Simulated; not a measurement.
Input for the program: R-CCSD(T)/aug-cc-pVTZ on CHN (SMILES C#N) with ghost functions, monomers drawn apart or pushed together.

Input:
```yaml
crystal:
  periodic: [false, false, false]
  atoms:
    - {symbol: C, position_ang: [-0.28732903, -0.35211455, 4.57731358]}
    - {symbol: N, position_ang: [-0.33626531, -0.43888442, 5.72004954]}
    - {symbol: H, position_ang: [-0.24127654, -0.27387910, 3.50396416]}
basis:
  gaussian:
    orbitals: aug-cc-pVTZ
    ghost_atoms:
      - {symbol: O, position_ang: [-0.08341499, -0.07770817, -0.10327484]}
      - {symbol: H, position_ang: [0.70905031, -0.23245263, -0.62766798]}
      - {symbol: H, position_ang: [-0.82821435, -0.23088250, -0.69383275]}
magnetization: {spin_polarized: false}
correlation: {method: ccsd_t, electrons: outside_noble_gas}
scf: {lower_state_search: off}
```

It printed:

```
WARN dft: RAYON_NUM_THREADS=1 ignored (pool sized by the plan → 1); use --threads N
Functional definition: HF
these checks for a lower state are left out or cut short: stability, starts, cluster_reference, orbital_swaps, neighbouring_geometries, increment
integrals: 0.87 GiB planned
1213 factors; integrals over basis functions are off by at most 1.2e-3 eV
mean field: 0.41 GiB planned
mean field evaluation 1: about -2526.2156 eV, gradient 2.9e1 eV
mean field evaluation 2: about -2526.2199 eV, gradient 2.9e1 eV
mean field evaluation 4: about -2528.1685 eV, gradient 2.9e0 eV
mean field evaluation 8: about -2528.2015 eV, gradient 1.5e-4 eV
mean field -2528.20154567 eV, -92.9096931270 hartree, gradient 1.1e-6 eV, S^2 0.000000; 0 other end points of the search recorded, 0 dependent functions left out
2 core orbitals not correlated
reference -2528.20154567 eV, -92.9096931270 hartree; 5, 5 occupied and 200, 200 virtual orbitals, 1213 factors
second order -9.50203779 eV of doubles, -0.00000000 eV of singles
coupled cluster: 1.04 GiB planned
cycle   1  -9.21009257 eV  change    2.9e-1 eV  update   8.1e-2
cycle   2  -9.52959709 eV  change   -3.2e-1 eV  update   2.5e-2
cycle   3  -9.59769140 eV  change   -6.8e-2 eV  update   1.1e-2
cycle   4  -9.59712940 eV  change    5.6e-4 eV  update   2.8e-3
cycle   5  -9.59999869 eV  change   -2.9e-3 eV  update   1.1e-3
cycle   6  -9.60051158 eV  change   -5.1e-4 eV  update   2.5e-4
cycle   7  -9.60052816 eV  change   -1.7e-5 eV  update   7.0e-5
cycle   8  -9.60056921 eV  change   -4.1e-5 eV  update   1.9e-5
cycle   9  -9.60057866 eV  change   -9.5e-6 eV  update   6.1e-6
perturbative correction -0.49749786 eV, -0.0182827092 hartree
Total energy: -2538.29962219 eV, -93.2807905943 hartree
Checks for a lower state left out: stability, starts, cluster_reference, orbital_swaps, neighbouring_geometries, increment
```

Self-consistency was reached.

Cost: about 80 core-seconds (a rough figure).
